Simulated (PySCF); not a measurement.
**C₄H₄: fields and orbitals**

Aim: take C₄H₄ and analyse its density (charges, bond critical points, surface potential), see where an electron leaves and enters and compute its lowest excited states.

Method: levels as typed in each script, gas phase, geometry from GFN2-xTB; program: PySCF 2.14.0.

## Step 1: The system as given

SMILES `C12C3C1C23`, 8 atoms, charge 0, spin multiplicity 1.

Bond lengths: C1–C2 1.480 Å, C1–C3 1.480 Å, C1–C4 1.480 Å, C1–H5 1.057 Å, C2–C3 1.480 Å, C2–C4 1.480 Å, C2–H6 1.057 Å, C3–C4 1.480 Å, C3–H7 1.057 Å, C4–H8 1.057 Å. Angles: C2–C1–C3 60.0°, C2–C1–C4 60.0°, C2–C1–H5 144.7°, C3–C1–C4 60.0°, C3–C1–H5 144.7°, C4–C1–H5 144.7°, C1–C2–C3 60.0°, C1–C2–C4 60.0°, C1–C2–H6 144.7°, C3–C2–C4 60.0°, C3–C2–H6 144.7°, C4–C2–H6 144.7°, C1–C3–C2 60.0°, C1–C3–C4 60.0°, C1–C3–H7 144.7°, C2–C3–C4 60.0°, C2–C3–H7 144.7°, C4–C3–H7 144.7° and more.

As a file:

```xyz
8
C4H4
C     0.5233    0.5065   -0.5394
C     0.5233   -0.5065    0.5394
C    -0.5233    0.5395    0.5065
C    -0.5233   -0.5395   -0.5065
H     1.1334    1.0971   -1.1683
H     1.1334   -1.0971    1.1683
H    -1.1334    1.1685    1.0970
H    -1.1334   -1.1685   -1.0970
```

## Step 2: Density, bond paths and surface potential (HF/6-311+g**)

input.py

```python
import numpy as np
from pyscf import gto, scf, dft
from pyscf.scf import atom_ks, atom_hf
from scipy.linalg import block_diag

def solve(mol, dm0=None, hcore=None):
    mf = scf.UHF(mol) if mol.spin else scf.RHF(mol)
    mf = mf.density_fit(auxbasis='def2-universal-jkfit')
    mf.conv_tol, mf.max_cycle = 1e-8, 80
    if hcore is not None:
        mf.get_hcore = lambda *args: hcore
    mf.kernel(dm0)
    if not mf.converged:
        mf = mf.newton().run(mf.mo_coeff, mf.mo_occ, max_cycle=30)
    assert mf.converged, 'SCF not converged'
    return mf

mol = gto.M(atom='''
C      0.52328     0.50652    -0.53944
C      0.52328    -0.50652     0.53944
C     -0.52329     0.53947     0.50648
C     -0.52329    -0.53947    -0.50648
H      1.13343     1.09707    -1.16835
H      1.13343    -1.09707     1.16835
H     -1.13336     1.16849     1.09699
H     -1.13336    -1.16849    -1.09699
''', basis='6-311+g**', charge=0, spin=0, verbose=4)
mf = solve(mol)
mf.analyze()
# spherically averaged free atoms, for the promolecule
atm = scf.atom_hf.get_atm_nrhf(mol)
pro = block_diag(*[(atm[a[0]][2] * atm[a[0]][3]) @ atm[a[0]][2].T for a in mol._atom])
np.savez('result.npz', e=mf.e_tot, c=mf.mo_coeff, occ=mf.mo_occ, eps=mf.mo_energy, pro=pro, dip=mf.dip_moment(verbose=0), s2=mf.spin_square()[0])
```

Launch:

```bash
$ OMP_NUM_THREADS=1 python input.py
```

Log:

```text
[ENV] PYSCF_TMPDIR <dir>
[ENV] PYSCF_MAX_MEMORY 1375
[INPUT] verbose = 4
[INPUT] num. atoms = 8
[INPUT] num. electrons = 28
[INPUT] charge = 0
[INPUT] spin (= nelec alpha-beta = 2S) = 0
[INPUT] symmetry False subgroup None
[INPUT] Mole.unit = angstrom
[INPUT] Symbol           X                Y                Z      unit          X                Y                Z       unit  Magmom
[INPUT]  1 C      0.523280000000   0.506520000000  -0.539440000000 AA    0.988855886462   0.957184076615  -1.019393860635 Bohr   0.0
[INPUT]  2 C      0.523280000000  -0.506520000000   0.539440000000 AA    0.988855886462  -0.957184076615   1.019393860635 Bohr   0.0
[INPUT]  3 C     -0.523290000000   0.539470000000   0.506480000000 AA   -0.988874783724   1.019450552419   0.957108487570 Bohr   0.0
[INPUT]  4 C     -0.523290000000  -0.539470000000  -0.506480000000 AA   -0.988874783724  -1.019450552419  -0.957108487570 Bohr   0.0
[INPUT]  5 H      1.133430000000   1.097070000000  -1.168350000000 AA    2.141872281366   2.073161839477  -2.207861517636 Bohr   0.0
[INPUT]  6 H      1.133430000000  -1.097070000000   1.168350000000 AA    2.141872281366  -2.073161839477   2.207861517636 Bohr   0.0
[INPUT]  7 H     -1.133360000000   1.168490000000   1.096990000000 AA   -2.141740000537   2.208126079293   2.073010661387 Bohr   0.0
[INPUT]  8 H     -1.133360000000  -1.168490000000  -1.096990000000 AA   -2.141740000537  -2.208126079293  -2.073010661387 Bohr   0.0

nuclear repulsion = 105.980125612802
number of shells = 56
number of NR pGTOs = 172
number of NR cGTOs = 112
basis = 6-311+g**
ecp = {}

******** <class 'pyscf.df.df_jk.DFRHF'> ********
method = DFRHF
initial guess = minao
damping factor = 0
level_shift factor = 0
DIIS = <class 'pyscf.scf.diis.CDIIS'>
diis_start_cycle = 1
diis_space = 8
diis_damp = 0
SCF conv_tol = 1e-08
SCF conv_tol_grad = None
SCF max_cycles = 80
direct_scf = False
Set gradient conv threshold to 0.0001
Initial guess from minao.
******** <class 'pyscf.df.df.DF'> ********
auxbasis = def2-universal-jkfit
init E= -155.360989073968
  HOMO = -0.195684781462175  LUMO = 0.0595841145239725  gap/eV = 6.94622
cycle= 1 E= -153.592366117605  delta_E= 1.77  |g|= 0.331  |ddm|= 2.38
  HOMO = -0.356029428321487  LUMO = 0.0646588339521575  gap/eV = 11.44751
cycle= 2 E= -153.631792655085  delta_E= -0.0394  |g|= 0.0976  |ddm|= 0.688
  HOMO = -0.326110403774483  LUMO = 0.0661210310392654  gap/eV = 10.67316
cycle= 3 E= -153.634737084603  delta_E= -0.00294  |g|= 0.0407  |ddm|= 0.308
  HOMO = -0.338198593345477  LUMO = 0.0659131265396601  gap/eV = 10.99644
cycle= 4 E= -153.635190758613  delta_E= -0.000454  |g|= 0.00451  |ddm|= 0.0493
  HOMO = -0.337689885834094  LUMO = 0.065923108988597  gap/eV = 10.98287
cycle= 5 E= -153.635197318296  delta_E= -6.56e-06  |g|= 0.000522  |ddm|= 0.0129
  HOMO = -0.337648905504006  LUMO = 0.0659309383823343  gap/eV = 10.98197
cycle= 6 E= -153.635197471138  delta_E= -1.53e-07  |g|= 0.000112  |ddm|= 0.00158
  HOMO = -0.337656154733549  LUMO = 0.0659314725944367  gap/eV = 10.98218
cycle= 7 E= -153.635197478704  delta_E= -7.57e-09  |g|= 1.94e-05  |ddm|= 0.000336
  HOMO = -0.33765384915771  LUMO = 0.0659315339871857  gap/eV = 10.98212
Extra cycle  E= -153.635197478886  delta_E= -1.82e-10  |g|= 6.61e-06  |ddm|= 6.9e-05
converged SCF energy = -153.635197478886
**** SCF Summaries ****
Total Energy =                        -153.635197478886425
Nuclear Repulsion Energy =             105.980125612802439
One-electron Energy =                 -415.779365865725197
Two-electron Energy =                  156.164042774036318
Two-electron Coulomb Energy =          178.313806890720002
DFT Exchange-Correlation Energy =      -22.149764116683684
HOMO-LUMO gap [eV] =                    10.982117652785348
**** MO energy ****
MO #1   energy= -11.2477176764284  occ= 2
MO #2   energy= -11.2462403171305  occ= 2
MO #3   energy= -11.2462382024181  occ= 2
MO #4   energy= -11.2462356240034  occ= 2
MO #5   energy= -1.29078479498522  occ= 2
MO #6   energy= -0.812592930067645 occ= 2
MO #7   energy= -0.81257653277851  occ= 2
MO #8   energy= -0.812551762676707 occ= 2
MO #9   energy= -0.717526294420271 occ= 2
MO #10  energy= -0.539267235252898 occ= 2
MO #11  energy= -0.539259995746012 occ= 2
MO #12  energy= -0.539250140036583 occ= 2
MO #13  energy= -0.337718797548591 occ= 2
MO #14  energy= -0.33765384915771  occ= 2
MO #15  energy= 0.0659315339871857 occ= 0
MO #16  energy= 0.0727408003745234 occ= 0
MO #17  energy= 0.0727432084856346 occ= 0
MO #18  energy= 0.0727469323675169 occ= 0
MO #19  energy= 0.133464558244504  occ= 0
MO #20  energy= 0.133466685511     occ= 0
MO #21  energy= 0.133467365064409  occ= 0
MO #22  energy= 0.150799636482536  occ= 0
MO #23  energy= 0.150806513823854  occ= 0
MO #24  energy= 0.17276600485961   occ= 0
MO #25  energy= 0.172766888900024  occ= 0
MO #26  energy= 0.17276821880579   occ= 0
MO #27  energy= 0.213844213064643  occ= 0
MO #28  energy= 0.248162250000483  occ= 0
MO #29  energy= 0.248163058496871  occ= 0
MO #30  energy= 0.248163417471544  occ= 0
MO #31  energy= 0.303541033850862  occ= 0
MO #32  energy= 0.319808090028641  occ= 0
MO #33  energy= 0.319812702031328  occ= 0
MO #34  energy= 0.319817658469875  occ= 0
MO #35  energy= 0.347316723346903  occ= 0
MO #36  energy= 0.347324503003497  occ= 0
MO #37  energy= 0.347333644269815  occ= 0
MO #38  energy= 0.453926229994185  occ= 0
MO #39  energy= 0.453933694390093  occ= 0
MO #40  energy= 0.453944136019562  occ= 0
MO #41  energy= 0.531140806507629  occ= 0
MO #42  energy= 0.699180758102121  occ= 0
MO #43  energy= 0.699213385931973  occ= 0
MO #44  energy= 0.715679308569917  occ= 0
MO #45  energy= 0.715681214359561  occ= 0
MO #46  energy= 0.715685396357725  occ= 0
MO #47  energy= 0.864325117329137  occ= 0
MO #48  energy= 0.864329475036673  occ= 0
MO #49  energy= 0.864334426175849  occ= 0
MO #50  energy= 0.88343926324839   occ= 0
MO #51  energy= 0.8903448989727    occ= 0
MO #52  energy= 0.890371606667226  occ= 0
MO #53  energy= 0.890407250815377  occ= 0
MO #54  energy= 0.973394705676853  occ= 0
MO #55  energy= 0.973417676563532  occ= 0
MO #56  energy= 0.973441557553461  occ= 0
MO #57  energy= 1.24070441009626   occ= 0
MO #58  energy= 1.25353890317889   occ= 0
MO #59  energy= 1.25357069957331   occ= 0
MO #60  energy= 1.25360348914755   occ= 0
MO #61  energy= 1.29413671279818   occ= 0
MO #62  energy= 1.29420669842403   occ= 0
MO #63  energy= 1.29427713209404   occ= 0
MO #64  energy= 1.51245977335513   occ= 0
MO #65  energy= 1.51252703822823   occ= 0
MO #66  energy= 1.77434860209573   occ= 0
MO #67  energy= 1.80119625955656   occ= 0
MO #68  energy= 1.80126939720253   occ= 0
MO #69  energy= 1.80129458052002   occ= 0
MO #70  energy= 1.90041676009      occ= 0
MO #71  energy= 1.90044111983671   occ= 0
MO #72  energy= 1.90050725654549   occ= 0
MO #73  energy= 1.99246880659157   occ= 0
MO #74  energy= 1.99252064174193   occ= 0
MO #75  energy= 2.15833355609732   occ= 0
MO #76  energy= 2.15833516892837   occ= 0
MO #77  energy= 2.15835539443698   occ= 0
MO #78  energy= 2.18087748654755   occ= 0
MO #79  energy= 2.18089527371414   occ= 0
MO #80  energy= 2.18093239416856   occ= 0
...
MO #98  energy= 3.37201606345679   occ= 0
MO #99  energy= 3.53323991224929   occ= 0
MO #100 energy= 3.53326840488402   occ= 0
MO #101 energy= 3.53328949973743   occ= 0
MO #102 energy= 3.87133183879427   occ= 0
MO #103 energy= 4.01822136499001   occ= 0
MO #104 energy= 4.01827667214223   occ= 0
MO #105 energy= 4.01834224125435   occ= 0
MO #106 energy= 4.68718337102799   occ= 0
MO #107 energy= 4.6872000543164    occ= 0
MO #108 energy= 4.68721283236767   occ= 0
MO #109 energy= 24.9948549049362   occ= 0
MO #110 energy= 25.2621197508183   occ= 0
MO #111 energy= 25.2621656694499   occ= 0
MO #112 energy= 25.262226060996    occ= 0
 ** Mulliken pop on meta-lowdin orthogonal AOs  **
 ** Mulliken pop  **
pop of  0 C 1s            1.99999
pop of  0 C 2s            0.93949
pop of  0 C 3s            0.00325
pop of  0 C 4s            0.00082
pop of  0 C 5s            0.00034
pop of  0 C 2px           1.05634
pop of  0 C 2py           1.05727
pop of  0 C 2pz           1.05547
pop of  0 C 3px           0.00572
pop of  0 C 3py           0.00581
pop of  0 C 3pz           0.00562
pop of  0 C 4px           0.00043
pop of  0 C 4py           0.00042
pop of  0 C 4pz           0.00043
pop of  0 C 5px           0.00045
pop of  0 C 5py           0.00043
pop of  0 C 5pz           0.00046
pop of  0 C 3dxy          0.00299
pop of  0 C 3dyz          0.00301
pop of  0 C 3dz^2         0.00223
pop of  0 C 3dxz          0.00304
pop of  0 C 3dx2-y2       0.00213
pop of  1 C 1s            1.99999
pop of  1 C 2s            0.93949
pop of  1 C 3s            0.00325
pop of  1 C 4s            0.00082
pop of  1 C 5s            0.00034
pop of  1 C 2px           1.05634
pop of  1 C 2py           1.05727
pop of  1 C 2pz           1.05547
pop of  1 C 3px           0.00572
pop of  1 C 3py           0.00581
pop of  1 C 3pz           0.00562
pop of  1 C 4px           0.00043
pop of  1 C 4py           0.00042
pop of  1 C 4pz           0.00043
pop of  1 C 5px           0.00045
pop of  1 C 5py           0.00043
pop of  1 C 5pz           0.00046
pop of  1 C 3dxy          0.00299
pop of  1 C 3dyz          0.00301
pop of  1 C 3dz^2         0.00223
pop of  1 C 3dxz          0.00304
pop of  1 C 3dx2-y2       0.00213
pop of  2 C 1s            1.99999
pop of  2 C 2s            0.93949
pop of  2 C 3s            0.00325
pop of  2 C 4s            0.00082
pop of  2 C 5s            0.00034
pop of  2 C 2px           1.05633
pop of  2 C 2py           1.05544
pop of  2 C 2pz           1.05730
pop of  2 C 3px           0.00572
pop of  2 C 3py           0.00562
pop of  2 C 3pz           0.00581
pop of  2 C 4px           0.00043
pop of  2 C 4py           0.00043
pop of  2 C 4pz           0.00042
pop of  2 C 5px           0.00045
pop of  2 C 5py           0.00046
pop of  2 C 5pz           0.00043
pop of  2 C 3dxy          0.00304
pop of  2 C 3dyz          0.00301
pop of  2 C 3dz^2         0.00214
pop of  2 C 3dxz          0.00299
pop of  2 C 3dx2-y2       0.00223
pop of  3 C 1s            1.99999
pop of  3 C 2s            0.93949
pop of  3 C 3s            0.00325
pop of  3 C 4s            0.00082
pop of  3 C 5s            0.00034
pop of  3 C 2px           1.05633
pop of  3 C 2py           1.05544
pop of  3 C 2pz           1.05730
pop of  3 C 3px           0.00572
pop of  3 C 3py           0.00562
pop of  3 C 3pz           0.00581
pop of  3 C 4px           0.00043
pop of  3 C 4py           0.00043
pop of  3 C 4pz           0.00042
pop of  3 C 5px           0.00045
pop of  3 C 5py           0.00046
pop of  3 C 5pz           0.00043
pop of  3 C 3dxy          0.00304
pop of  3 C 3dyz          0.00301
pop of  3 C 3dz^2         0.00214
pop of  3 C 3dxz          0.00299
pop of  3 C 3dx2-y2       0.00223
pop of  4 H 1s            0.84113
pop of  4 H 2s            0.00770
pop of  4 H 3s            0.00316
pop of  4 H 2px           0.00062
pop of  4 H 2py           0.00060
pop of  4 H 2pz           0.00065
pop of  5 H 1s            0.84113
pop of  5 H 2s            0.00770
pop of  5 H 3s            0.00316
pop of  5 H 2px           0.00062
pop of  5 H 2py           0.00060
pop of  5 H 2pz           0.00065
pop of  6 H 1s            0.84113
pop of  6 H 2s            0.00770
pop of  6 H 3s            0.00316
pop of  6 H 2px           0.00062
pop of  6 H 2py           0.00065
pop of  6 H 2pz           0.00060
pop of  7 H 1s            0.84113
pop of  7 H 2s            0.00770
pop of  7 H 3s            0.00316
pop of  7 H 2px           0.00062
pop of  7 H 2py           0.00065
pop of  7 H 2pz           0.00060
 ** Mulliken atomic charges  **
charge of    0C =     -0.14614
charge of    1C =     -0.14614
charge of    2C =     -0.14613
charge of    3C =     -0.14613
charge of    4H =      0.14613
charge of    5H =      0.14613
charge of    6H =      0.14613
charge of    7H =      0.14613
Dipole moment(X, Y, Z, Debye):  0.00009, -0.00000, -0.00000
Spherically averaged atomic HF for {'H', 'C'}

******** <class 'pyscf.scf.atom_hf.AtomSphAverageRHF'> ********
method = AtomSphAverageRHF
initial guess = minao
damping factor = 0
level_shift factor = 0
DIIS = <class 'pyscf.scf.diis.CDIIS'>
diis_start_cycle = 1
diis_space = 8
diis_damp = 0
SCF conv_tol = 1e-09
SCF conv_tol_grad = None
SCF max_cycles = 50
direct_scf = True
direct_scf_tol = 1e-13
atom = C
Set gradient conv threshold to 3.16228e-05
init E= -37.2815014989398
cycle= 1 E= -37.3269058480366  delta_E= -0.0454  |g|=    0  |ddm|= 0.407
cycle= 2 E= -37.3376930233434  delta_E= -0.0108  |g|=    0  |ddm|= 0.276
cycle= 3 E= -37.3411075707924  delta_E= -0.00341  |g|=    0  |ddm|= 0.0796
cycle= 4 E= -37.3411143922161  delta_E= -6.82e-06  |g|=    0  |ddm|= 0.00663
cycle= 5 E= -37.3411151059786  delta_E= -7.14e-07  |g|=    0  |ddm|= 0.00178
cycle= 6 E= -37.3411151100676  delta_E= -4.09e-09  |g|=    0  |ddm|= 0.000166
cycle= 7 E= -37.3411151100691  delta_E= -1.5e-12  |g|=    0  |ddm|= 3.44e-06
Extra cycle  E= -37.3411151100691  delta_E= 7.11e-15  |g|=    0  |ddm|= 1.69e-07
Atomic HF for atom  C  converged. SCF energy = -37.3411151100691

******** 1 electron system ********
Atomic HF for atom  H  converged. SCF energy = -0.499809815273281
```

Run time: 1.7 s. Hardware: 1 thread of AMD EPYC 7R13 (Zen 3), shared host; peak memory 0.17 GiB.

The free atoms at the end serve only for the promolecule density; their printed energies are not used.

## Step 3: Analysis of result.npz

Deformation density: the molecule less spherical free atoms.

C1–H5, C2–H6, C3–H7 and C4–H8: +0.73 e/Å³ at the bond critical point (bond length 1.06 Å). C1–C2, C3–C4, C1–C3, C2–C4 and 2 more like them: +0.37 e/Å³ at the bond critical point (bond length 1.48 Å). In all, 2.0 electrons are displaced relative to the promolecule.

The highest Hirshfeld charge is on H5, H6, H7 and H8 (+0.08 e), the lowest on C1, C2, C3 and C4 (−0.08 e).

Topology of the density (QTAIM).

```json
{"bond": "C1–H5 (×4)", "length (Å)": "1.057", "ρ (a.u.)": "0.294", "∇²ρ (a.u.)": "−1.10", "ε": "0.00", "H (a.u.)": "−0.314"}
{"bond": "C1–C2 (×6)", "length (Å)": "1.480", "ρ (a.u.)": "0.245", "∇²ρ (a.u.)": "−0.43", "ε": "0.02", "H (a.u.)": "−0.221"}
```

Shared-shell (covalent): ρ = 0.245, ∇²ρ = −0.43, H = −0.221 a.u.

On the 0.001 a.u. surface of the density.

Highest: 0.89 V, 1.3 Å from H8, and at symmetry-equivalent points. Lowest: −0.47 V, off the C2–C4 bond (2.2 Å from its atoms), and at symmetry-equivalent points.

About 82 Å³; the dipole moment is 0.0 D.

(Part 1 of 3 ends here.)
